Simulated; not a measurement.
Reaction: CHCl2F (SMILES FC(Cl)Cl) → F (doublet) + CHCl2 (SMILES Cl[CH]Cl, doublet) (the C-F bond breaks)
Each species at its own B3LYP-D3(BJ)/def2-TZVP minimum.

Wanted: bond dissociation energy (enthalpy at 298 K, B3LYP-D3(BJ) rigid-rotor harmonic-oscillator terms), in kcal/mol. Radicals and triplets start from unrestricted determinants; spin-orbit coupling is neglected. CBS(X,Y): correlation extrapolated as X^-3, Hartree-Fock from the larger set (Q,5: extrapolated as (X+1)exp(-9√X)). A bracket is a step between two methods taken in the basis named. The functionals are non-relativistic, so their misses hold any scalar relativity. Double hybrids freeze cores in their MP2 part. '+ core + X2C': CCSD(T) terms for core correlation (cc-pwCVTZ, 1s frozen past Ne) and scalar relativity (cc-pVTZ-DK).

CCSD(T)/CBS(cc-pV(Q+d)Z,cc-pV(5+d)Z) + [CCSDT(Q) - CCSD(T)]/cc-pV(D+d)Z + core + X2C gives 108.9 kcal/mol.

**Question.** What does PBE/def2-TZVPD give here, and how do the other levels compare?

**Answer.** PBE gives 110.5 kcal/mol, 1.6 kcal/mol above it. Differences of the others: r2SCAN/def2-TZVPD -4.3; PBE0/def2-TZVPD -4.7; wB97M-V/def2-TZVPD -0.2; B2PLYP/def2-TZVPD -3.5; CCSD(T)/CBS(cc-pV(Q+d)Z,cc-pV(5+d)Z) + core + X2C -0.1 kcal/mol. Nearer than PBE: wB97M-V/def2-TZVPD, CCSD(T)/CBS(cc-pV(Q+d)Z,cc-pV(5+d)Z) + core + X2C.
